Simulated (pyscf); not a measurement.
`[SiH3][SiH2][Cl]` → `[SiH3][Cl]` + `[SiH2]` [singlet], a 1,1-elimination (singlet surface; Si–Si, Cl–Si broken, Cl–Si formed). Optimised with ωB97X-D3(BJ)/def2-SVP in PySCF. Correlated levels are frozen-core, on RHF or UHF. ΔMP2 is the change of the MP2 total energy from the triple- to the quadruple-zeta basis. Energies in kcal/mol from the reactant's lowest minimum found.

Small-basis levels: PySCF, no dispersion term, spherical d functions. AM1 to PM7: differences of heats of formation from MOPAC, which are fitted to 298 K values and so differ in kind from electronic energies by zero-point and thermal terms. Cost: rough CPU time at the saddle relative to B3LYP/6-31G*, from one job on a shared machine.

```csv
level,barrier,reaction energy,cost
SVWN5/6-31G*,48.1,+66.9,0.8
BP86/6-31G*,49.6,+56.3,1
PBE/6-31G*,49.5,+59.0,1
B3LYP/STO-3G,70.0,+82.9,0.5
B3LYP/LANL2DZ,[?],+56.1,0.6
M06-2X/6-31G*,52.3,+55.5,2
PBE/def2-SVP,[?],+59.0,1
AM1,36.5,+56.4,–
PM3,28.4,+66.7,–
CCSD(T)/def2-TZVPP + ΔMP2(QZVPP),[?],+55.5,–
```

Question: What belongs in the gaps?

Answer: 
- B3LYP/LANL2DZ, barrier: 58.8
- PBE/def2-SVP, barrier: 47.1
- CCSD(T)/def2-TZVPP + ΔMP2(QZVPP), barrier: 52.1

Against the last row the barrier runs from -23.7 (PM3) to +17.9 kcal/mol (B3LYP/STO-3G); M06-2X/6-31G* happens to lie closest here (0.2 kcal/mol apart). CCSD(T)/def2-TZVPP + ΔMP2(QZVPP) has limits of its own. On the product side the descent ends in an adduct with a Cl–Si contact, 13.2 kcal/mol under the separated species and 3.2 kcal/mol under the saddle at ωB97X-D3(BJ)/def2-TZVP. At CCSD(T) the saddle lies under the separated products, which points to a path from their complex (located at ωB97X-D3(BJ) alone), and parting the products costs more than the saddle. What is counted as broken (Cl–Si) persists as a longer contact in the product adduct; parting that adduct is a step of its own. One saddle was located; it need not be the lowest between these sides. The CCSD(T) − MP2 part came from the unnamed code, without density fitting, on the same reference.
